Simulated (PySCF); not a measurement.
Gas-phase reaction: 2 (CH3)2SiF2 ⇌ 2 H2CSiH2 + CHF + 2 F + CH3F

Computed with PySCF (xtb for GFN2) and rigid-rotor harmonic-oscillator thermochemistry at 1 bar. † marks an energy on the PBE0/def2-TZVP geometry and frequencies; other levels use their own. CCSD(T) freezes the core. Open shells (unrestricted): F (multiplicity 2); the rest are closed-shell singlets. GFN2 has no spin-polarisation term. Spin-orbit splitting is ignored; it lowers the true energy and changes the entropy of F. H2CSiH2, CHF: computed as isolated molecules; such fragments, hydroxides, amides, oligomers or adducts are transient or little studied in the gas. CCSD(T) isn't extrapolated to the basis-set limit.

ωB97M-V/def2-TZVP† gives ΔH°(298 K) = 2296 kJ.

**Question.** What do GFN2-xTB, CCSD(T)/def2-SVP†, M06-2X/def2-TZVP† give?

**Answer.** GFN2-xTB: 1957 kJ; CCSD(T)/def2-SVP†: 2122 kJ; M06-2X/def2-TZVP†: 2318 kJ. For scale, ΔH°(298 K) is 2296 kJ at this level, 2302 kJ at ωB97X-V/def2-TZVP†, and runs from 1957 to 2521 kJ over the 19 levels computed.
